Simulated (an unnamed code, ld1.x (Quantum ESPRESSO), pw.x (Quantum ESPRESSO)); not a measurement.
**Equation-of-state test of one TM potential (At)**

| Property | Result |
| --- | --- |
| Element | astatine |
| Generator | ld1.x (Quantum ESPRESSO) 7.5 |
| Type | norm-conserving Troullier–Martins (Kleinman–Bylander form) |
| Functional | LDA (PW92) |
| Relativity | scalar-relativistic |
| Frozen core | [Xe] 4f14 |
| Valence charge | 17 |
| Reference configuration | 5d10 6s2 6p4.5 (charge +0.5) |
| Partial waves | 6s (bound): rc 1.70 bohr; 6p (bound): rc 1.65 bohr; 5d (bound): rc 1.30 bohr |
| Local potential | the d channel |
| Core correction | a·sin(br)/r model core, default radius (core density twice the valence density) |

Atomic tests: cutoffs needed: 90 Ry and 140 Ry (the cutoffs (Ry, on a coarse ladder) from which the occupation-weighted sum of valence levels, in a spherical-Bessel basis at the reference potential, stays within 10 and 1 mRy of its value at 400 Ry); ghost test: ghost states, extra bound levels that the all-electron valence spectrum of the same l lacks: s at -120.6 eV, p at -28.8 eV; a true bound ghost makes a file unfit for plane-wave use (spherical-Bessel basis up to 400 Ry, 20 bohr box); largest excitation error: -527 meV (all-electron minus pseudo) for 5d9 6s2 6p5, out of 7 test configurations.

Crystal test: fcc At in pw.x 7.5, no spin, 11³ k-points, Fermi–Dirac smearing 0.01 Ry, cutoffs 170/680 Ry. The reference is all-electron LAPW (unnamed code) with the same functional, mesh and smearing; V0 and B0 come from Birch–Murnaghan fits to the pressures at five volumes. Errors are pseudo minus all-electron; Δ is the rms difference of the E(V) curves that follow from these fits, minima aligned, over ±6 % about the mean V0. Mesh and smearing are coarse, so the numbers serve the comparison and aren't converged zero-temperature values; the lattice is a test structure that the element need not adopt.

```tsv
V (Å³/atom)	P all-electron (GPa)	P pseudo (GPa)
33.373	2.02	-11.22
34.251	0.90	-11.53
35.129	-0.05	-11.76
36.007	-0.87	-11.92
36.885	-1.56	-12.02
```

All-electron: a0 = 5.196 Å (V0 = 35.08 Å³/atom), B0 = 35.5 GPa.

Pseudopotential: mean pressure error (GPa): -11.78. The pressure does not cross zero within the volumes sampled, so no fit is given. This is a poor potential for the solid. Note: ghost states, extra bound levels that the all-electron valence spectrum of the same l lacks: s at -120.6 eV, p at -28.8 eV. A true bound ghost makes a file unfit for plane-wave use.

At the middle volume, how do free energy and pressure move when the wave cutoff is lowered (ecutrho kept at four times it)?

```
cutoff (Ry)  shift of F (meV/atom)  shift of P (GPa)
         76                 +390.7             -5.90
        102                  +34.0             -1.24
        136                   +1.6             +0.00
```

The run at the middle volume (56 k-points, 11 iterations) took about 2.9 min on one core of a shared host (Neoverse-V1, 32 threads, 247 GiB, load 10).
